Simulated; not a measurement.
# Si2 (triplet): trial inputs and their diagnosis at distance Si1–Si2 = 6.168 Å

2 inputs are run for Si2 (triplet) as typed; the log has to tell whether the result can be used and what must change.

Method: the settings change from run to run; program: unnamed code, Gaussian basis.

24 further runs of the same task are left out: 1 for a mislabelled method, 20 that didn't finish, 3 set aside as unsound or not needed.

## (1) The geometry

The geometry derives from a PBE0/def2-TZVP stationary point (not a proven minimum). One bond is set to the value named and the two fragments are kept rigid.

2 atoms, charge 0, spin multiplicity 3.

Atoms are counted from 1 here; the program's logs count them from 0.

No contacts short enough for the rule that draws bonds.

## (2) Attempt 1

in.yaml reads:

```yaml
crystal:
  periodic: [false, false, false]
  atoms:
    - {symbol: Si, position_ang: [0.000000, 0.000000, 0.000000]}
    - {symbol: Si, position_ang: [0.000000, 0.000000, 6.168000]}
basis:
  gaussian: {orbitals: cc-pVDZ}
magnetization: {spin_polarized: false, initial_magnetization: 2}
correlation: {method: fic_mrcisd_q, electrons: valence, active_space: {window: {electrons: 4, orbitals: 4}, places: [1, 2]}}
scf: {lower_state_search: off}
```

Launch:

```bash
$ dft run in.yaml --threads 1 --pin off --events-out ev --progress --plain --max-ram 2393MiB
```

Standard output:

```text
Error: invalid value for `correlation.active_space`: name one of window, places and ras
```

Wall time 0.03 s (1 thread of Arm Neoverse V1, shared host).

Diagnosis: The run was refused. The active space is defined twice. To mend it, keep one definition.

## (3) Attempt 2

in.yaml reads:

```yaml
crystal:
  periodic: [false, false, false]
  atoms:
    - {symbol: Si, position_ang: [0.000000, 0.000000, 0.000000]}
    - {symbol: Si, position_ang: [0.000000, 0.000000, 6.168000]}
basis:
  gaussian: {orbitals: 6-31G, fitting: {mean_field: def2-universal-jkfit}}
magnetization: {spin_polarized: false, initial_magnetization: 2}
correlation: {method: fic_mrcisd_q, electrons: outside_noble_gas, active_space: {window: {electrons: 4, orbitals: 4}, states: [{multiplicity: 3, weights: [1, 1]}], root: 5}}
scf: {lower_state_search: full}
```

The command is unchanged.

Standard output:

```text
Error: the active space averages no state 5, counted from zero
```

It took 0.03 s on 1 thread of Arm Neoverse V1, shared host.

What is wrong: The run was refused. The root asked for lies beyond the states averaged. Cure: average more states or name a lower root.

## (4) Summary

| attempt | level | ended | cause | time |
| --- | --- | --- | --- | --- |
| 1 | MRCISD+Q(4,4)/cc-pVDZ | refused | the active space is defined twice | 0.03 s |
| 2 | MRCISD+Q(4,4)/6-31G | refused | the root asked for lies beyond the states averaged | 0.03 s |

2 refused.
